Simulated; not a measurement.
Molecule: C3H7F (charge 0, singlet). SMILES: CCCF
Structure (B3LYP-D3(BJ)/def2-TZVP minimum search):
```xyz
11

C      1.5972     0.1985     0.1045
C      0.4634    -0.7788    -0.1922
C     -0.8764    -0.3178     0.3362
F     -1.2573     0.8787    -0.2853
H      1.3939     1.1739    -0.3382
H      1.7230     0.3383     1.1809
H      2.5435    -0.1649    -0.2985
H      0.3757    -0.9435    -1.2696
H      0.6749    -1.7544     0.2580
H     -0.8372    -0.1203     1.4111
H     -1.6624    -1.0486     0.1336
```

HF/STO-3G beside other levels, property by property. Set-up: spin-orbit terms left out; 6-31G* and kin with 6d, 5d where marked; non-relativistic; no dispersion term unless named; open shells spin-unrestricted; atomisation electronic, to ground-state atoms; valence correlation only. CBS(X,Y): correlation extrapolated as X^-3; Hartree-Fock from the larger set. The bracket is a focal-point correction in the basis named. Ab initio and DFT rows: single points at B3LYP-D3(BJ) geometries, with unscaled harmonic terms from B3LYP/6-31G* at its own minima, enthalpies of formation by atomisation with measured atoms.

Measured values: CRC Handbook, as tabulated in the package chemicals; they hold spin-orbit and core effects, anharmonicity and other conformers. Coupled cluster is a level with limits of its own, used here on species with T1 under 0.025 (0.045 for open shells) and stable references: (a) RI-MP2/CBS(aug-cc-pVTZ,aug-cc-pVQZ)+[CCSD(T)-MP2]/aug-cc-pVTZ; (b) RI-MP2/CBS(cc-pVTZ,cc-pVQZ)+[CCSD(T)-MP2]/cc-pVTZ.

| property | HF/STO-3G | PBE/6-31G* | B3LYP/def2-TZVPD | wB97M-V/def2-TZVPD | to compare with |
|---|---|---|---|---|---|
| C-F bond dissociation enthalpy at 298 K, to [CH2]CC + F atom (kcal/mol) | 61.2 | 119.2 | 109.7 | 114.1 | 114.6 coupled cluster (b) |
| enthalpy of formation at 298 K (kcal/mol) | 14.7 | -90.4 | -63.0 | -69.7 | -68.3 measured |
| C-C bond dissociation enthalpy at 298 K, to [CH2]C (C2H5) + [CH2]F (CH2F) (kcal/mol) | 79.4 | 90.8 | 83.0 | 91.4 | 92.5 coupled cluster (b) |
| C-H bond dissociation enthalpy at 298 K, to [CH2]CCF + H atom (kcal/mol) | 103.8 | 99.5 | 98.8 | 101.1 | 102.2 coupled cluster (b) |
| atomisation energy (kcal/mol) | 931.1 | 1036.1 | 1008.8 | 1015.4 | 1015.3 coupled cluster (a) |

As the rows show:
- C-F bond dissociation enthalpy at 298 K, to [CH2]CC + F atom: HF/STO-3G lies 53.4 kcal/mol below coupled cluster.
- enthalpy of formation at 298 K: HF/STO-3G lies 83.0 kcal/mol above the measured value.
- C-C bond dissociation enthalpy at 298 K, to [CH2]C (C2H5) + [CH2]F (CH2F): HF/STO-3G lies 13.1 kcal/mol below coupled cluster.
- C-H bond dissociation enthalpy at 298 K, to [CH2]CCF + H atom: HF/STO-3G lies 1.6 kcal/mol above coupled cluster.
- atomisation energy: HF/STO-3G lies 84.2 kcal/mol below coupled cluster.

The properties are those with a value to compare with, at most eight drawn at random. No case is left out for the size of its miss. Left out are saddle points of the reference geometry, anions that the best level run finds unbound, excited spin states, species near biochemistry, 298 K rows of species without real B3LYP wavenumbers, cases with under five habitual levels, runs that failed or that the program found above a lower state of the same kind, table entries that another table contradicts, and a share of species set aside by lot.
